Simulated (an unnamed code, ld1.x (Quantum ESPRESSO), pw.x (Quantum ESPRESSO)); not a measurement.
## From atom to crystal: TM potential for At

```json
{"Element": "At", "Generator": "ld1.x (Quantum ESPRESSO) 7.5", "Type": "norm-conserving Troullier–Martins (Kleinman–Bylander form)", "Functional": "PBE", "Relativity": "scalar-relativistic", "Frozen core": "[Xe] 4f14 5d10", "Valence charge": "7", "Reference configuration": "6s2 6p5", "Partial waves": "6p (bound): rc 2.35 bohr; 6s (bound): rc 1.65 bohr", "Local potential": "the s channel", "Core correction": "Bessel-smoothed model core inside 1.40 bohr"}
```

Atomic tests: cutoffs needed: 30 Ry and 60 Ry (the cutoffs (Ry, on a coarse ladder) from which the occupation-weighted sum of valence levels, in a spherical-Bessel basis at the reference potential, stays within 10 and 1 mRy of its value at 400 Ry); ghost test: no extra level below or beside the all-electron valence levels (p, s, d, f tested) (spherical-Bessel basis up to 400 Ry, 20 bohr box); largest excitation error: -298 meV (all-electron minus pseudo) for 6s2 6p1, out of 7 test configurations.

Crystal test: bcc At in pw.x 7.5, no spin, 11³ k-points, Fermi–Dirac smearing 0.01 Ry, cutoffs 75/300 Ry. The reference is all-electron LAPW (unnamed code) with the same functional, mesh and smearing; V0 and B0 come from Birch–Murnaghan fits to the pressures at five volumes. Errors are pseudo minus all-electron; Δ is the rms difference of the E(V) curves that follow from these fits, minima aligned, over ±6 % about the mean V0. Mesh and smearing are coarse, so the numbers serve the comparison and aren't converged zero-temperature values; the lattice is a test structure that the element need not adopt.

```tsv
V (Å³/atom)	P all-electron (GPa)	P pseudo (GPa)
38.580	1.19	-6.02
39.596	0.51	-5.95
40.611	-0.07	-5.87
41.626	-0.56	-5.77
42.642	-0.97	-5.66
```

All-electron: a0 = 4.326 Å (V0 = 40.47 Å³/atom), B0 = 21.7 GPa.

Pseudopotential: mean pressure error (GPa): -5.87. The pressure does not cross zero within the volumes sampled, so no fit is given. This is a poor potential for the solid. The pseudo pressure rises with volume over the whole range, a mechanical instability.

Question: At the middle volume, how do free energy and pressure move when the wave cutoff is lowered (ecutrho kept at four times it)?

Answer:

```json
{"cutoff (Ry)": "34", "shift of F (meV/atom)": "+55.8", "shift of P (GPa)": "-0.62"}
{"cutoff (Ry)": "45", "shift of F (meV/atom)": "+40.0", "shift of P (GPa)": "-0.16"}
{"cutoff (Ry)": "60", "shift of F (meV/atom)": "+6.6", "shift of P (GPa)": "-0.23"}
```

The run at the middle volume (56 k-points, 6 iterations) took about 18 s on one core of a shared host (Intel(R) Xeon(R) 6975P-C, 192 threads, 756 GiB, load 142).
